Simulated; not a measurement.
How far each method lies from UCCSDT(Q) for HB–O–Ge⁺, doublet

Geometry: that of the HB–O–Ge, singlet, kept fixed.

```xyz
4

B     0.0000   -0.2160    0.8529
O     0.0000   -0.1619   -0.4000
Ge    0.0000   -0.1001   -2.2677
H     0.0000    0.4781    1.8148
```

Basis cc-pVDZ. Only valence electrons are correlated (noble-gas cores and the filled d shells of p-block atoms frozen), which leaves 13 electrons in 44 orbitals. Prefix R: restricted or restricted open-shell reference; prefix U: unrestricted. No spin–orbit coupling is included, and no scalar relativity.

Full CI isn't at hand for all of this; UCCSDT(Q) serves as the reference, and is uncertain by the last step of the cluster series or more.

```
UHF ⟨S²⟩                          : 0.766
T1 diagnostic (RCCSD)             : 0.0299
largest doubles amplitude (RCCSD) : 0.094
T1 diagnostic (UCCSD)             : 0.0275
```

Task: From what is known of these methods and the diagnostics, rank them by the size of their error in total energy against UCCSDT(Q) in cc-pVDZ, smallest first (an estimate: the text doesn't fix the numbers).
A. UCCSD
B. UHF
C. UCCSDT
D. UMP2
E. UCCSD(T)

Result: C (28 meV), E (52 meV), A (336 meV), D (961 meV), B (9072 meV).

All errors are against UCCSDT(Q) in cc-pVDZ. Within each family the higher level lies nearer, as is usual though not guaranteed.

Cost: 47 timed runs behind this (inputs of 4 atoms) needed 2.4 s to 2.7 min of wall time each (median 11 s), on 1 to 2 threads of AMD EPYC 7R13, plus one NVIDIA H100 GPU for 6 of the runs. The hosts and some GPUs were shared with other jobs. The program was a development build.
